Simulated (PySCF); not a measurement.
# C3H5FOS: the cost of one run

Computed with PySCF 2.14.0, with density-fitted response routines of our own, on a single molecule in the gas phase. Atoms are numbered from 0 throughout.

### 1 The starting structure

11 atoms, charge 0, multiplicity 1; geometry from: GFN2-xTB, normal-mode sample at 600 K. It lies 0.49 eV above the xTB minimum.

Bonds of the start (Å): C0–C1 1.53, C1–S2 1.60, C1–O3 1.36, O3–C4 1.41, C4–F5 1.39, C0–H6 1.07, C0–H7 1.10, C0–H8 1.11, C4–H9 1.14, C4–H10 1.14.

### 2 NMR shieldings: PBE0/pcSseg-1

Job settings and geometry (Å):

```
{"job": {"kind": "nmr", "xc": "PBE0", "basis": "pcSseg-1"}, "charge": 0, "multiplicity": 1}
C     -1.806078     0.015825    -0.194947
C     -0.326476    -0.290145    -0.433327
S      0.267189    -0.667099    -1.868485
O      0.352372     0.192291     0.642768
C      1.751991     0.046265     0.546250
F      2.210272     0.539631     1.764890
H     -1.866310     1.080388    -0.244036
H     -2.477706    -0.302065    -1.004344
H     -2.234764    -0.228788     0.802866
H      2.066398    -1.043979     0.414229
H      2.333798     0.548275    -0.289369
```

Method: GIAO PBE0/pcSseg-1 NMR shielding, non-relativistic, gas phase.

On the command line:

```bash
$ OMP_NUM_THREADS=1 python probes_run.py task.json out
```

This one command runs all jobs of the session in turn.

**Question.** How long does this first job take on 1 thread of Intel Xeon at 2.70GHz, shared host, and how much memory does it need?

About 30 s, with a peak of 0.64 GiB.
